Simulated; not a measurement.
The input, for the program:

```yaml
crystal:
  periodic: [false, false, false]
  atoms:
    - {symbol: Si, position_ang: [-0.017643, -0.001462, 1.674948]}
    - {symbol: N, position_ang: [-0.018476, 0.058567, 0.088422]}
    - {symbol: Si, position_ang: [0.029488, -0.076369, -1.648038]}
    - {symbol: H, position_ang: [-0.073289, 1.354814, -1.978572]}
basis:
  gaussian: {orbitals: cc-pVDZ}
correlation: {method: sc_nevpt2, electrons: outside_noble_gas, active_space: {window: {electrons: 2, orbitals: 2}, states: [{multiplicity: 1, weights: [1, 1]}], root: 5}}
scf: {lower_state_search: light}
```

```sh
$ dft run in.yaml --threads 1 --pin off --events-out ev --progress --plain --max-ram 2393MiB
```

One thing in this input was set wrong on purpose, beside settings that are merely unusual. What is the gravest fault, and what does the program do?

Root beyond the states. How the run ends: refused.
```
Error: the active space averages no state 5, counted from zero
```

Run time: the run behind this (4 atoms in its input) lasted 0.03 s of wall time on one thread of Arm Neoverse V1. The host was shared with other jobs. The program was a development build.
